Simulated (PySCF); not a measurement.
# CCl3 (SMILES Cl[C](Cl)Cl): levels of theory compared

Aim: a comparison of 5 runs (UB2PLYP/STO-6G, UPBE0/STO-6G, NEVPT2(3,3)/STO-6G, ROCCSD(T)/STO-6G, FCI/STO-6G) of CCl3. 

The results are computed with PySCF 2.14.0.

8 further runs of the same task are left out: 3 that didn't finish, 5 set aside as unsound or not needed.

**1. The structure to begin with**

CCl3: 4 atoms, total charge 0, spin state doublet. As SMILES, `Cl[C](Cl)Cl`. The C2–Cl3 distance was set to 3.762 Å, away from the relaxed value. At this shape a bond of the SMILES string is far longer than usual.

Bond lengths: Cl1–C2 1.710 Å, C2–Cl4 1.710 Å. Angles: Cl1–C2–Cl4 116.3°.

**2. A single-point energy at UB2PLYP/STO-6G (run 1)**

input.py reads:

```python
from pyscf import gto, dft, mp

molecule = gto.M(
    atom='''
Cl     5.328274     0.145532     2.911800
C      3.859484     1.040090     0.175779
Cl    -2.775970    -1.340061    -0.740886
Cl     4.446225     4.049233    -0.846677
''',
    basis='sto-6g',
    verbose=3,
    unit='bohr',
    max_memory=1860,
    spin=1,
)

mf = dft.UKS(molecule)
mf.xc = '0.53*HF + 0.47*B88, 0.73*LYP'
mf.conv_tol = 1e-10
mf.grids.level = 5
mf.kernel()
if not mf.converged:
    mf = mf.newton().run(mf.mo_coeff, mf.mo_occ)

pt = mp.MP2(mf, frozen=16).run()
e_tot = mf.e_tot + 0.27 * pt.e_corr
print('PT2 part  %.8f' % (0.27 * pt.e_corr))
print('E = %.10f Eh' % e_tot)
```

The run is started by

```bash
OMP_NUM_THREADS=1 python input.py
```

Standard output:

```text
WARN: HOMO -0.247860699342936 >= LUMO -0.247860699342941

WARN: HOMO -0.101934700726006 >= LUMO -0.101562472372071

converged SCF energy = -1413.0649986242  <S^2> = 1.7551784  2S+1 = 2.8320864
E(UMP2) = -1413.12615326876  E_corr = -0.0611546445561317
E(SCS-UMP2) = -1413.12701003419  E_corr = -0.0620114099910693
PT2 part  -0.01651175
E = -1413.0815103782 Eh
```

It took 32 s on 1 thread of Intel Xeon Platinum 8259CL at 2.50GHz (Skylake/Cascade Lake), shared host; peak memory 0.26 GiB.

**3. The energy at UPBE0/STO-6G (run 2)**

run.py reads:

```python
from pyscf import gto, dft

mol = gto.M(
    atom='''
Cl       2.819601       0.077012       1.540858
C        2.042351       0.550392       0.093018
Cl      -1.468980      -0.709130      -0.392060
Cl       2.352841       2.142762      -0.448042
''',
    verbose=3,
    spin=1,
    max_memory=1860,
    basis='sto-6g',
)

mf = dft.UKS(mol)
mf.xc = 'pbe0'
mf.conv_tol = 1e-10
mf.grids.level = 5
mf.kernel()
if not mf.converged:
    mf = mf.newton().run(mf.mo_coeff, mf.mo_occ)

energy = mf.e_tot
print(f'total energy: {energy:.8f} hartree')
```

The run is started by

```bash
OMP_NUM_THREADS=1 python run.py
```

Standard output:

```text
WARN: HOMO -0.102892825062611 >= LUMO -0.102872341023831

converged SCF energy = -1413.20001845267  <S^2> = 0.75056562  2S+1 = 2.0005655
total energy: -1413.20001845 hartree
```

It took 29 s on 1 thread of Intel Xeon Platinum 8259CL at 2.50GHz (Skylake/Cascade Lake), shared host; peak memory 0.26 GiB.

Runs 3 to 4 aren't shown in full; the table further down has their settings and results.

**4. The energy at FCI/STO-6G (run 5)**

job.py reads:

```python
from pyscf import gto, mcscf

mol = gto.M(
    atom='''
Cl     2.819601     0.077012     1.540858
C      2.042351     0.550392     0.093018
Cl    -1.468980    -0.709130    -0.392060
Cl     2.352841     2.142762    -0.448042
''',
    verbose=4,
    spin=1,
    basis='sto-6g',
    max_memory=1860,
    charge=0,
)

calc0 = mol.ROHF()
calc0.conv_tol = 1e-10
calc0.kernel()
if not calc0.converged:
    calc0 = calc0.newton().run(calc0.mo_coeff, calc0.mo_occ)

cas = mcscf.CASCI(calc0, calc0.mo_coeff.shape[-1] - 16, (mol.nelec[0] - 16, mol.nelec[1] - 16))  # full CI above the frozen core
cas.fix_spin_(ss=0.75)
cas.kernel()
etot = cas.e_tot
print('E = %.10f Eh' % etot)
```

The run is started by

```bash
OMP_NUM_THREADS=1 python job.py
```

Standard output:

```text
PySCF version 2.14.0

[... 39 lines left out ...]
WARN: HOMO -0.0912853516132641 >= LUMO -0.0911470548238893
[... 5 lines left out ...]
WARN: HOMO -0.0709680891935934 >= LUMO -0.126697518882855
[... 36 lines left out ...]
converged SCF energy = -1411.55460583835
[... 1 line left out ...]
******** <class 'pyscf.mcscf.casci.CASCI'> ********
CAS (13e+12e, 16o), ncore = 16, nvir = 0
natorb = False
canonicalization = True
sorting_mo_energy = False
******** <class 'pyscf.fci.addons.SpinPenaltyFCISolver'> ********
max. cycles = 200
conv_tol = 1e-08
davidson only = True
linear dependence = 1e-12
level shift = 0.001
max iter space = 12
nroots = 1
pspace_size = 400
spin = None
Density matrix diagonal elements [1.99252987 1.99677393 1.99998559 1.97622704 1.97432966 1.98733596
 1.9703667  1.98898673 1.9943145  1.99997995 1.99993833 1.92427381
 1.00001752 0.10669556 0.04719361 0.04105123]
CASCI converged
CASCI E = -1411.64507831821  E(CI) = -90.0567796084417  S^2 = 0.7500000
E = -1411.6450783182 Eh
```

Run time: 32 s. Hardware: 1 thread of Intel Xeon Platinum 8259CL at 2.50GHz (Skylake/Cascade Lake), shared host; peak memory 0.34 GiB.

**5. Overview of the runs**

| run | level | frozen core orbitals | integration grid | energy (Eh) | dipole moment (D) of the reference | ⟨S²⟩ | wall time |
| --- | --- | --- | --- | --- | --- | --- | --- |
| 1 | UB2PLYP/STO-6G | 16 | 5 | -1413.081510 | 0.81 | 1.755 | 32 s |
| 2 | UPBE0/STO-6G | – | 5 | -1413.200018 | 1.52 | 0.751 | 29 s |
| 3 | NEVPT2(3,3)/STO-6G | – | – | -1411.624961 | 0.35 | – | 2.5 s |
| 4 | ROCCSD(T)/STO-6G | 16 | – | -1411.643974 | 0.35 | 0.750 | 2.5 s |
| 5 | FCI/STO-6G | 16 | – | -1411.645078 | 0.35 | – | 32 s |

**6. Results**

| quantity | value |
| --- | --- |
| run 5: total energy | -1411.64508 Eh |
| run 5: dipole moment (Hartree–Fock density) | 0.35 D |
| run 5: correlation energy (16 core orbitals frozen) | -90.5 mEh |

**Reading.** Against full CI in this basis: ROCCSD(T) +1.1 mEh. Totals of different functionals can't be ranked against each other. In runs 1, 2, 3, 4, 5 the basis is minimal, so the values are rough. Spin contamination of the reference: run 1 ⟨S²⟩ = 1.76. Where it is this large, the reference is a mixture of spin states, and values that rest on it are in doubt. All runs together took 98 s, the longest 32 s.
